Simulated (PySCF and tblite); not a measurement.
Values are calculated unless marked as measured or tabulated.
Molecule: C5H10O, numbered as in [CH3:1][C@@H:2]1[CH2:3][CH2:4][O:5][CH2:6]1.

The ring 2–3–4–5–6 is held at Altona–Sundaralingam phase angles P (ν_j = ν_max cos(P + 144°(j − 2)), ν_j about the bond from ring atom j to j + 1, counted from 0) and the rest relaxed at GFN2-xTB. Energies: PBE0/pcSseg-1 + D3(BJ), IEF-PCM dichloromethane. Programs: tblite and PySCF.

Q: Give the DFT energy and dipole along the phase angle P.

A: 
| phase angle P ° | E kcal/mol | dipole D | amplitude ° |
| --- | --- | --- | --- |
| 0 | 0.57 | 2.05 | 40 |
| 36 | 0.41 | 2.05 | 40 |
| 72 | 0.11 | 2.23 | 38 |
| 108 | 0.00 | 2.33 | 36 |
| 144 | 0.33 | 2.24 | 38 |
| 180 | 0.69 | 2.08 | 40 |
| 216 | 0.54 | 2.07 | 40 |
| 252 | 0.41 | 2.21 | 38 |
| 288 | 0.59 | 2.31 | 35 |
| 324 | 0.78 | 2.22 | 36 |

Q: How free is the pseudorotation?

A: The sampled points span 0.78 kcal/mol, from P = 108° to P = 324°; RT at 298 K is 0.59 kcal/mol, so it is hindered but fast.

The calculation behind this (16 atoms in its input) needed 4 min (wall time) on one thread of Arm Neoverse V1, with a peak memory of 0.88 GiB. The host was shared with other jobs.
